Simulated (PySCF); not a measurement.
Choosing a molecule for a target property.

Species are written as SMILES; each is one conformer at its optimised geometry, gas phase, non-relativistic unless stated. Electronic properties by PySCF.

Dipoles, sizes and rotational constants follow the conformer. The torsions of the flexible species, by atom-mapped SMILES:
- `[OH:1][c:2]1[cH:3][cH:4][cH:5][cH:6][cH:7]1`: H–O1–C2–C3 180°
- `[CH3:1][SiH2:2][C:3]([F:4])([F:5])[F:6]`: C1–Si2–C3–F4 -62°
- `[NH2:1][SiH:2]([PH2:3])[PH2:4]`: H–N1–Si2–P3 171°, H–N1–Si2–P3 -47°, H–P3–Si2–N1 -178°, H–P3–Si2–N1 -83°, H–P4–Si2–N1 -56°, H–P4–Si2–N1 38°

The conformers of `C[N+]1(C)[BH2-]CCC1` and `OC[C@@H]1[C@H]2C[C@H](C2)[C@H]1F` aren't listed.

Question: Wanted: static isotropic polarisability between 60 au and 80 au (wB97X-D/def2-SVPD) and HOMO energy above -10.1 eV (wB97X-D/def2-SVPD), at PBE0-D3(BJ)/def2-SVP geometries. Which candidate meets both?
A. `C[SiH2]C(F)(F)F`
B. `N#C[C@@H]1C=C1Cl`
C. `OC1=CC=CC=C1`
D. `C[N+]1(C)CCC[BH2-]1`
E. `[C-]#[N+]c1c(F)c(F)c(F)c(F)c1F`

Answer: C. Computed values:
| species | static isotropic polarisability | HOMO energy |
| --- | --- | --- |
| C[SiH2]C(F)(F)F | 54.7 au | -11.31 eV |
| N#C[C@@H]1C=C1Cl | 61.9 au | -10.18 eV |
| OC1=CC=CC=C1 | 72.7 au | -8.33 eV |
| C[N+]1(C)CCC[BH2-]1 | 82.9 au | -9.13 eV |
| [C-]#[N+]c1c(F)c(F)c(F)c(F)c1F | 90.0 au | -10.02 eV |

Question: Wanted: vertical ionisation energy above 10 eV (ΔSCF wB97X-D/def2-SVPD) and lowest singlet excitation below 7.4 eV (TDDFT wB97X-D/def2-SVPD), at PBE0-D3(BJ)/def2-SVP geometries. Which candidate meets both?
A. `N#C[C@@H]1C=C1Cl`
B. `Fc1cccc(Cl)c1`
C. `C[N+]1(C)[BH2-]CCC1`
D. `OC[C@@H]1[C@H]2C[C@H](C2)[C@H]1F`

Answer: A. Computed values:
| species | vertical ionisation energy | lowest singlet excitation |
| --- | --- | --- |
| Fc1cccc(Cl)c1 | 9.32 eV | 5.31 eV |
| C[N+]1(C)[BH2-]CCC1 | 9.53 eV | 7.34 eV |
| OC[C@@H]1[C@H]2C[C@H](C2)[C@H]1F | 10.29 eV | 7.47 eV |
| N#C[C@@H]1C=C1Cl | 10.50 eV | 6.48 eV |

Question: Wanted: smallest rotational constant above 1.6 GHz (PBE0-D3(BJ)/def2-SVP) and electronic spatial extent ⟨r²⟩ about the centre of nuclear charge below 1000 bohr² (wB97X-D/def2-SVPD), at PBE0-D3(BJ)/def2-SVP geometries. Which candidate meets both?
A. `Fc1cccc(Cl)c1`
B. `Oc1ccccc1`
C. `[C-]#[N+]c1c(F)c(F)c(F)c(F)c1F`
D. `N[SiH](P)P`
E. `N#C[C@@H]1C=C1Cl`

Answer: B. Computed values:
```
                       species  smallest rotational constant  electronic spatial extent ⟨r²⟩ about the centre of nuclear charge
[C-]#[N+]c1c(F)c(F)c(F)c(F)c1F                     0.449 GHz                                                         2110 bohr²
                 Fc1cccc(Cl)c1                     0.876 GHz                                                         1173 bohr²
              N#C[C@@H]1C=C1Cl                     1.427 GHz                                                          760 bohr²
                    N[SiH](P)P                     1.481 GHz                                                          812 bohr²
                     Oc1ccccc1                     1.796 GHz                                                          665 bohr²
```

Wall times: PBE0-D3(BJ)/def2-SVP geometry optimisation (5 runs, 8 to 13 atoms), 21 s to 2.3 min each; TDDFT wB97X-D/def2-SVPD (8 runs, 8 to 21 atoms), 22 s to 14 min each. They ran on 1 to 2 threads of Intel Xeon Platinum 8559C (where recorded). This isn't a like-for-like benchmark. Some hosts were shared with other jobs, which can slow a run.
